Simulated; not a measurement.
# Energy profile

The step: C₂H₂F₄ (FC(F)C(F)F) → C₂HF₃ (FC=C(F)F) + HF; bonds formed: F1–H8; bonds broken: F1–C2, C5–H8 (atoms numbered as in the saddle structure below).

```tsv
atom	x (Å)	y (Å)	z (Å)
F1	-1.6226	-0.4815	0.5616
C2	0.1180	-0.6543	-0.3121
H3	-0.3877	-0.9440	-1.2253
F4	0.6230	-1.6034	0.3956
C5	0.3737	0.6977	0.0492
F6	1.3856	0.9286	0.8874
F7	0.3641	1.5871	-0.9534
H8	-0.8541	0.4698	0.5971
```

Electronic energies by CCSD(T) at an estimated basis limit (MP2 extrapolated from triple and quadruple zeta, plus CCSD(T) − MP2 in triple zeta), on PBE0-D4/def2-TZVP structures; C₂H₂F₄, singlet; no counterpoise correction. Basis: def2-TZVPP and def2-QZVPP; cores frozen in the correlated methods. Extrapolation: Hartree–Fock as exp(−7.88 √X), correlation as X^−2.97.

Q: Give the profile in kcal/mol, counted from the start structure. (Judge from chemistry; the value comes from the calculation.)

A: The calculation gives:
| point | kcal/mol |
| --- | --- |
| start structure | 0.00 |
| saddle | 86.49 |
| end structure | 28.68 |
| separated: HF (F1, H8; singlet) + C₂HF₃ (linked as [F][CH][C]([F])[F]; C2, H3, F4, C5, F6, F7; singlet) | 29.68 |

The T1 diagnostic stays at or below 0.020.

For scale, one of the runs: CCSD(T)/def2-TZVPP, 214 basis functions, launched by `dft run in.yaml --threads 4 --pin off --events-out ev --progress --plain --max-ram 9574MiB`. The run took 2.8 min on 4 CPU threads of an Arm Neoverse V1 (shared host), with 3.7 GiB of host memory at its peak.
